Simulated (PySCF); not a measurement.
Identify the unknown among the candidates.

All candidates are C6H8.

- Rotational structure: rotational constants A, B, C: 13.528, 1.617, 1.589 GHz [GFN2-xTB]
- 13C NMR: chemical shifts (computed TMS as zero) by class: 89.6 (1 C), 77.1 (1 C), 10.6 (2 C), 4.8 (1 C), 2.4 (1 C) ppm [GIAO PBE0/pcSseg-1]
- Triplet: lowest triplet excitation (Tamm–Dancoff): 5.31 eV [TDA PBE0/def2-SVPD]
- Dipole: 0.18 D [PBE0/def2-SVPD]
- UV, first state: lowest singlet excitation: 6.22 eV (199 nm, f = 0.002) [TDDFT PBE0/def2-SVPD]
- 1H NMR: chemical shifts (computed TMS as zero) by class: 1.93 (3 H), 1.25 (1 H), 0.63 (2 H), 0.52 (2 H) ppm [GIAO PBE0/pcSseg-1]
- Polarisability: 70.4 au [PBE0/def2-SVPD]

The electronic properties come from PySCF, for the isolated species, density fitting. Levels stand in brackets. Geometry: GFN2-xTB; no solvent, vibrations or thermal averaging. Each NMR value is the plain mean over a class of atoms that symmetry, rotation or inversion makes alike.

Task: Which candidate is it?
A. `C=C(C)C1=CC1`
B. `CC#CC1CC1`
C. `C#C[C@@H]1C[C@@H]1C`

Result: B. It is `CC#CC1CC1`. Numbering: `[CH3:1][C:2]#[C:3][CH:4]1[CH2:5][CH2:6]1`. Its formula, C6H8, gives 3 degrees of unsaturation: 1 ring and 2 π bonds in the structure found. 6 carbons fall into 5 classes; from least to most shielded: alkyne carbon [C3] (89.6 ppm), alkyne carbon [C2] (77.1 ppm), three-membered-ring carbon [C5/C6] (10.6 ppm, 2 C), propargylic carbon [C1] (4.8 ppm), propargylic carbon [C4] (2.4 ppm). Hydrogen classes from least to most shielded: 3 H on a propargylic carbon, C1 (1.93 ppm), 1 H on a propargylic carbon, C4 (1.25 ppm), 2 H on 2 three-membered-ring carbons, C5/C6 (0.63 ppm), 2 H on 2 three-membered-ring carbons, C5/C6 (0.52 ppm). By its constants the optimised geometry is a nearly prolate symmetric top.

The others, at the same levels:
- `C#C[C@@H]1C[C@@H]1C` fails: it has 6 carbon classes against 5; its computed 13C shifts are 90.1 (1 C), 72.0 (1 C), 17.6 (1 C), 17.5 (1 C), 16.2 (1 C), 8.2 (1 C) ppm, 1H shifts are 1.45 (1 H), 1.31 (3 H), 1.15 (1 H), 0.95 (1 H), 0.83 (1 H), 0.17 (1 H) ppm and static isotropic polarisability is 67.5 au (against 70.4 au).
- `C=C(C)C1=CC1` fails: it has 6 carbon classes against 5; its computed 13C shifts are 140.7 (1 C), 129.3 (1 C), 127.0 (1 C), 112.9 (1 C), 23.9 (1 C), 7.9 (1 C) ppm, 1H shifts are 7.03 (1 H), 5.87 (1 H), 5.63 (1 H), 2.16 (3 H), 1.14 (2 H) ppm and lowest singlet excitation is 5.16 eV (241 nm, f = 0.341) (against 6.22 eV).

Each candidate is one conformer, not necessarily the lowest. Dipoles, sizes and rotational constants follow the conformer. The torsions of the flexible species, by atom-mapped SMILES:
- `[CH2:1]=[C:2]([CH3:3])[C:4]1=[CH:5][CH2:6]1`: C1–C2–C4–C5 180°

Wall-clock times with 14 atoms in the input: PBE0/pcSseg-1 NMR shielding (3 runs), 14 to 42 s each; TDDFT PBE0/def2-SVPD (3 runs), 18 to 49 s each. They ran on one thread of Arm Neoverse N1 (where recorded). Each time covers all that its run computed. Some hosts were shared, so the times are rough.
